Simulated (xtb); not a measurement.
# [C5H9]− (SMILES [CH2-]/C(C)=C\C): GFN2-xTB, part 2 of 2

xtb 6.7.1. The steps go on from the part before.

**3. The distorted shape at the same level**

coord reads:

```
$coord angs
    -0.2926340     1.4102240     0.5236920  C
     0.5767060     0.3549340     0.6747220  C
     1.7181660     0.5455540     1.6595720  C
     0.5408760    -0.8615360     0.0187620  C
    -0.4879340    -1.2142360    -1.0120480  C
    -1.5334300     1.3706100    -0.5161700  H
    -0.1765740     2.3289540     1.0870820  H
     2.6477760     0.7976440     1.1373820  H
     1.5026660     1.3526840     2.3621720  H
     1.9026260    -0.3667860     2.2324820  H
     1.2962660    -1.6123860     0.2281620  H
    -0.4880440    -0.5191560    -1.8692280  H
    -0.3142040    -2.2196860    -1.4099780  H
    -1.5157740    -1.1951760    -0.6107680  H
$end
```

Launch:

```console
$ xtb coord --json --chrg -1 -u 0 --grad --gfn2 -P 1 | tee run.log
```

The log of the run:

```text
* xtb version 6.7.1
   ID    Z sym.   atoms
    1    6 C      1-5
    2    1 H      6-14

           -------------------------------------------------
          |                Calculation Setup                |
           -------------------------------------------------

          program call               : xtb coord --json --chrg -1 -u 0 --grad --gfn2 -P 1
          coordinate file            : coord
          omp threads                :                     1

molecular fragmentation (1/2 indicates fragments):
11111211111111
# atoms in fragment 1/2:    13     1
 fragment masses (1/2) :       68.12        1.01
CMA distance (Bohr)    :   4.814
constraining FC (au)   :  0.0500

           -------------------------------------------------
          |                 G F N 2 - x T B                 |
           -------------------------------------------------

      * Hamiltonian:
        H0-scaling (s, p, d)           1.850000    2.230000    2.230000
        zeta-weighting                 0.500000
      * Dispersion:
        s8                             2.700000
        a1                             0.520000
        a2                             5.000000
        s9                             5.000000
      * Repulsion:
        kExp                           1.500000    1.000000
        rExp                           1.000000
      * Coulomb:
        alpha                          2.000000
        third order                    shell-resolved
        anisotropic                    true
        a3                             3.000000
        a5                             4.000000
        cn-shift                       1.200000
        cn-exp                         4.000000
        max-rad                        5.000000

          ...................................................
          :                      SETUP                      :
          :.................................................:
          :  # basis functions                  29          :
          :  # atomic orbitals                  29          :
          :  # shells                           19          :
          :  # electrons                        30          :
          :  max. iterations                   250          :
          :  Hamiltonian                  GFN2-xTB          :
          :  restarted?                      false          :
          :  GBSA solvation                  false          :
          :  PC potential                    false          :
          :  electronic temp.          300.0000000     K    :
          :  accuracy                    1.0000000          :
          :  -> integral cutoff          0.2500000E+02      :
          :  -> integral neglect         0.1000000E-07      :
          :  -> SCF convergence          0.1000000E-05 Eh   :
          :  -> wf. convergence          0.1000000E-03 e    :
          :  Broyden damping             0.4000000          :
          :  net charge                         -1          :
          :  unpaired electrons                  0          :
          ...................................................

 iter      E             dE          RMSdq      gap      omega  full diag
   1    -15.4769347 -0.154769E+02  0.370E+00    2.07       0.0  T
   2    -15.5459527 -0.690180E-01  0.161E+00    2.04       1.0  T
   3    -15.5487657 -0.281298E-02  0.124E+00    2.54       1.0  T
   4    -15.5568052 -0.803953E-02  0.568E-01    2.26       1.0  T
   5    -15.5580236 -0.121838E-02  0.193E-01    2.32       1.0  T
   6    -15.5583459 -0.322302E-03  0.509E-02    2.31       1.0  T
   7    -15.5583470 -0.114869E-05  0.249E-02    2.31       1.1  T
   8    -15.5583479 -0.871492E-06  0.230E-03    2.31      11.6  T
   9    -15.5583479 -0.276604E-07  0.828E-04    2.31      32.3  T
  10    -15.5583479 -0.660062E-09  0.114E-04    2.31     234.7  T

   *** convergence criteria satisfied after 10 iterations ***

         #    Occupation            Energy/Eh            Energy/eV
      -------------------------------------------------------------
         1        2.0000           -0.4236407             -11.5279
       ...           ...                  ...                  ...
         9        2.0000           -0.2823177              -7.6823
        10        2.0000           -0.2615661              -7.1176
        11        2.0000           -0.2320928              -6.3156
        12        2.0000           -0.2140770              -5.8253
        13        2.0000           -0.1920847              -5.2269
        14        2.0000           -0.1756270              -4.7791
        15        2.0000           -0.0629588              -1.7132 (HOMO)
        16                          0.0218543               0.5947 (LUMO)
        17                          0.0759989               2.0680
        18                          0.2954523               8.0397
        19                          0.3146267               8.5614
        20                          0.3412743               9.2865
       ...                                ...                  ...
        29                          0.8167023              22.2236
      -------------------------------------------------------------
                  HL-Gap            0.0848131 Eh            2.3079 eV
             Fermi-level           -0.0205523 Eh           -0.5593 eV

 SCC (total)                   0 d,  0 h,  0 min,  0.003 sec
 SCC setup                      ...        0 min,  0.000 sec (  1.613%)
 Dispersion                     ...        0 min,  0.000 sec (  1.234%)
 classical contributions        ...        0 min,  0.000 sec (  0.415%)
 integral evaluation            ...        0 min,  0.000 sec ( 12.943%)
 iterations                     ...        0 min,  0.002 sec ( 51.159%)
 molecular gradient             ...        0 min,  0.001 sec ( 31.311%)
 printout                       ...        0 min,  0.000 sec (  1.100%)

         :::::::::::::::::::::::::::::::::::::::::::::::::::::
         ::                     SUMMARY                     ::
         :::::::::::::::::::::::::::::::::::::::::::::::::::::
         :: total energy             -15.323841218004 Eh    ::
         :: gradient norm              0.089510691142 Eh/a0 ::
         :: HOMO-LUMO gap              2.307881896860 eV    ::
         ::.................................................::
         :: SCC energy               -15.558331292886 Eh    ::
         :: -> isotropic ES            0.116922281798 Eh    ::
         :: -> anisotropic ES          0.024517145095 Eh    ::
         :: -> anisotropic XC          0.010451980637 Eh    ::
         :: -> dispersion             -0.010920848510 Eh    ::
         :: repulsion energy           0.234490074883 Eh    ::
         :: add. restraining           0.000000000000 Eh    ::
         :: total charge              -1.000000000000 e     ::
         :::::::::::::::::::::::::::::::::::::::::::::::::::::

           -------------------------------------------------
          |                Property Printout                |
           -------------------------------------------------

    * Orbital Energies and Occupations

         #    Occupation            Energy/Eh            Energy/eV
      -------------------------------------------------------------
         1        2.0000           -0.4236407             -11.5279
       ...           ...                  ...                  ...
         3        2.0000           -0.3721160             -10.1258
         4        2.0000           -0.3458721              -9.4117
         5        2.0000           -0.3131847              -8.5222
         6        2.0000           -0.3077766              -8.3750
         7        2.0000           -0.2964397              -8.0665
         8        2.0000           -0.2950619              -8.0290
         9        2.0000           -0.2823177              -7.6823
        10        2.0000           -0.2615661              -7.1176
        11        2.0000           -0.2320928              -6.3156
        12        2.0000           -0.2140770              -5.8253
        13        2.0000           -0.1920847              -5.2269
        14        2.0000           -0.1756270              -4.7791
        15        2.0000           -0.0629588              -1.7132 (HOMO)
        16                          0.0218543               0.5947 (LUMO)
        17                          0.0759989               2.0680
        18                          0.2954523               8.0397
        19                          0.3146267               8.5614
        20                          0.3412743               9.2865
        21                          0.3494731               9.5096
        22                          0.3657594               9.9528
        23                          0.3737155              10.1693
        24                          0.3881098              10.5610
        25                          0.3926314              10.6840
        26                          0.4644059              12.6371
       ...                                ...                  ...
        29                          0.8167023              22.2236
      -------------------------------------------------------------
                  HL-Gap            0.0848131 Eh            2.3079 eV
             Fermi-level           -0.0205523 Eh           -0.5593 eV

     #   Z          covCN         q      C6AA      α(0)
     1   6 C        1.989    -0.134    34.826     9.530
     2   6 C        2.938    -0.017    28.432     8.745
     3   6 C        3.762    -0.072    21.933     6.676
     4   6 C        2.896    -0.184    32.830     9.394
     5   6 C        3.748    -0.049    21.512     6.615
     6   1 H        0.071    -0.288    51.131    13.071
     7   1 H        0.925    -0.064     4.445     3.297
     8   1 H        0.924    -0.010     3.243     2.816
     9   1 H        0.924    -0.009     3.219     2.806
    10   1 H        0.924    -0.006     3.158     2.779
    11   1 H        0.925    -0.080     4.904     3.463
    12   1 H        0.923    -0.024     3.511     2.930
    13   1 H        0.924    -0.039     3.823     3.058
    14   1 H        0.923    -0.024     3.511     2.930

 Mol. C6AA /au·bohr⁶  :       2370.712672
 Mol. C8AA /au·bohr⁸  :      48029.252208
 Mol. α(0) /au        :         78.112046

Wiberg/Mayer (AO) data.
largest (>0.10) Wiberg bond orders for each atom

 ---------------------------------------------------------------------------
     #   Z sym  total        # sym  WBO       # sym  WBO       # sym  WBO
 ---------------------------------------------------------------------------
     1   6 C    3.658 --     2 C    1.477     7 H    0.972     6 H    0.868
                             4 C    0.277
     2   6 C    3.966 --     1 C    1.477     4 C    1.474     3 C    0.979
     3   6 C    3.990 --     9 H    0.987    10 H    0.985     8 H    0.982
                             2 C    0.979
     4   6 C    3.782 --     2 C    1.474     5 C    1.021    11 H    0.969
                             1 C    0.277
     5   6 C    3.983 --     4 C    1.021    13 H    0.989    14 H    0.976
                            12 H    0.976
     6   1 H    0.917 --     1 C    0.868
     7   1 H    0.996 --     1 C    0.972
     8   1 H    1.000 --     3 C    0.982
     9   1 H    1.000 --     3 C    0.987
    10   1 H    1.000 --     3 C    0.985
    11   1 H    0.994 --     4 C    0.969
    12   1 H    0.999 --     5 C    0.976
    13   1 H    0.998 --     5 C    0.989
    14   1 H    0.999 --     5 C    0.976
 ---------------------------------------------------------------------------

Topologies differ in total number of bonds
Writing topology from bond orders to xtbtopo.mol

molecular dipole:
                 x           y           z       tot (Debye)
 q only:        0.354      -0.611      -0.051
   full:        0.307      -0.575      -0.114       1.681
molecular quadrupole (traceless):
                xx          xy          yy          xz          yz          zz
 q only:       -0.027       3.893      -3.031      -3.247      -1.871       3.058
  q+dip:        0.256       3.054      -2.533      -1.169      -0.822       2.278
   full:        0.264       3.318      -2.751      -1.264      -0.878       2.487

           -------------------------------------------------
          | TOTAL ENERGY              -15.323841218004 Eh   |
          | GRADIENT NORM               0.089510691142 Eh/α |
          | HOMO-LUMO GAP               2.307881896860 eV   |
           -------------------------------------------------

------------------------------------------------------------------------
------------------------------------------------------------------------
 total:
 * wall-time:     0 d,  0 h,  0 min,  0.009 sec
 *  cpu-time:     0 d,  0 h,  0 min,  0.009 sec
 * ratio c/w:     1.000 speedup
 SCF:
 * wall-time:     0 d,  0 h,  0 min,  0.003 sec
 *  cpu-time:     0 d,  0 h,  0 min,  0.003 sec
 * ratio c/w:     1.000 speedup
```

Standard error:

```text
normal termination of xtb
```

Wall time 0.021 s (1 thread of AMD EPYC 9R45 (Zen 5), shared host).

**4. Summary of results**

This closing draws on all 2 parts.

Level: GFN2-xTB.

| quantity | value |
| --- | --- |
| first shape: total energy | -15.38653 Eh |
| first shape: HOMO energy | -1.29 eV |
| first shape: LUMO energy | 2.50 eV |
| first shape: HOMO–LUMO gap | 3.80 eV |
| first shape: dispersion energy | -24.23 kJ/mol |
| first shape: largest force on an atom | 0.010 eV/Å |
| first shape: mean polarisability (D4 model) | 69.6 bohr³ |
| distorted shape: total energy | -15.32384 Eh |
| distorted shape: HOMO energy | -1.71 eV |
| distorted shape: LUMO energy | 0.59 eV |
| distorted shape: HOMO–LUMO gap | 2.31 eV |
| distorted shape: dispersion energy | -28.67 kJ/mol |
| distorted shape: largest force on an atom | 3.800 eV/Å |
| distorted shape: mean polarisability (D4 model) | 78.1 bohr³ |
| energy change with the C1–H6 bond stretched from 1.080 to 1.619 Å | 1.706 eV |

In words: With the C1–H6 bond stretched from 1.080 to 1.619 Å the energy rises by 1.71 eV (39 kcal/mol). Mulliken charges (first shape) run from -0.22 on C1 to -0.02 on H9. Mulliken charges (distorted shape) run from -0.29 on H6 to -0.01 on H10.
